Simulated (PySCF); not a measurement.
C4H5FO.
SMILES: `F[C@@H]1C=COC1`

Jobs on this species (11 atoms, 46 electrons) with PySCF (density fitting). Hardware of each: Intel Xeon Platinum 8488C, one thread, on a shared host. Other jobs ran on the host; a repeat could differ by tens of per cent or more. Peak memory is the resident size of the whole Python process, interpreter and libraries included.

```tsv
level and settings	work	basis functions	SCF cycles	wall time	peak memory
PW91/def2-SVPD, start guess atom, energy threshold 1e-06 Eh	6 singlets by full TDDFT, 5 Tamm–Dancoff triplets, polarisability	166	?	?	?
BHandHLYP/MINI	spin–spin couplings from 10 perturbed nuclei, spin–dipole term for 1 of them	35	?	?	?
PBE0/pcSseg-1	shieldings, ring-centre shieldings, charges and field gradients	127	14	9.7 s	0.58 GiB
B97-2/def2-SVP, grid level 1	shieldings, ring-centre shieldings, charges and field gradients	109	10	5.4 s	0.43 GiB
PBE0/def2-SVPD	6 singlets by full TDDFT, 2 Tamm–Dancoff triplets, polarisability	166	14	14 s	0.72 GiB
WP04/pcSseg-1, grid level 1, energy threshold 1e-07 Eh	shieldings, ring-centre shieldings, charges and field gradients	127	9	6.5 s	0.56 GiB
PW91/6-311+G(2d,p), damping 0.3 at the start, DIIS from the seventh cycle, fitting basis def2-universal-jkfit	shieldings, ring-centre shieldings	192	21	33 s	0.56 GiB
KT2/pcSseg-1, IEF-PCM dichloromethane	shieldings, ring-centre shieldings, charges and field gradients	127	14	9.7 s	0.65 GiB
```

Fill in the missing figures.

- PW91/def2-SVPD, start guess atom, energy threshold 1e-06 Eh; 6 singlets by full TDDFT, 5 Tamm–Dancoff triplets, polarisability: 15 s, 0.50 GiB, 9 SCF cycles
- BHandHLYP/MINI; spin–spin couplings from 10 perturbed nuclei, spin–dipole term for 1 of them: 2.6 s, 0.45 GiB, 12 SCF cycles

What do all jobs in the table cost together?

About 96 s; the longest takes about 34 % of that, and about 13 times as long as the shortest.
